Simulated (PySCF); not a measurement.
# Structure from 2D NMR

Compound of formula C6H12. Correlations simulated from computed shifts and couplings:

HSQC (one-bond C–H):
```
  δH    δC  1J(C,H) (Hz)
1.05  23.9           132
0.43   6.3           169
0.20  37.5           129
0.16  20.1           162
0.02   6.3           166
```

COSY cross peaks (|J| ≥ 2 Hz):
```
  δH    δH  abs. J (Hz)  bonds
1.05  0.20          7.4      3
0.43  0.16          9.3      3
0.43  0.02          6.1      3
0.20  0.16         10.6      3
0.16  0.02          5.6      3
```

HMBC (two and three bonds, |J| ≥ 2.5 Hz):
```
  δH                   δC [abs. J in Hz]
1.05  37.5 [3.3], 23.9 [5.6], 20.1 [5.9]
0.43                          37.5 [2.9]
0.20   23.9 [3.2], 20.1 [5.1], 6.3 [2.9]
0.02                          37.5 [5.6]
```

- geometry: PBE0-D3(BJ)/def2-SVP
- couplings computed with B3LYP/pcJ-1 (without the spin–dipole term)
- GIAO B97-2/pcSseg-1 shieldings
- code: PySCF 2.14
- no solvent, no relativistic terms, single conformer, equivalent nuclei averaged

δ = σ(ref) − σ, references computed at the same level: TMS for 1H (σref 31.38), 13C (σref 183.69).

Exchangeable hydrogens are left out of these lists, and C,H couplings along chains are those of one rotamer, so weak HMBC peaks may be missing or extra.

Q: Which molecule is this?

A: SMILES CC(C)C1CC1.

Atom-mapped SMILES (the numbers label the heavy atoms): `[CH3:1][CH:2]([CH3:3])[CH:4]1[CH2:5][CH2:6]1` (H(Xn): hydrogen on atom n). Ha(C5), Ha(C6) are cis to C2 on the ring; Hb(C5), Hb(C6) are trans to C2 on the ring.

1. δC 37.5 is C2, an sp3 CH (δH 0.20).
2. δC 23.9 is C1/C3, a methyl carbon (δH 1.05).
3. δC 20.1 is C4, a three-membered-ring carbon (δH 0.16).
4. δC 6.3 is C5/C6, a three-membered-ring carbon (δH 0.43, 0.02).
5. COSY links 1.05–0.20, 0.43–0.16, 0.43–0.02, 0.20–0.16, 0.16–0.02.

The shifts were computed for this structure.

Unscaled 3J(H,H) at this level run about 10 % above measured values. Shifts are as computed. Against solution values, carbons near 30 ppm lie about +1 ppm off and those near 130 ppm about +2 ppm. Of 1211 compounds with measured shifts, 218 miss one by over three times the rms of a fit or turn the order of signals round; such compounds aren't used in these exercises. Only one conformer was computed, so three-bond couplings in flexible chains and rings are approximate.

Wall time of the runs with 18 atoms in the input: B97-2/pcSseg-1 NMR shielding, 15 s; B3LYP/pcJ-1 indirect spin-spin coupling, 60 s. They ran on one thread (processor not recorded). The times give a sense of scale, and aren't a controlled comparison.
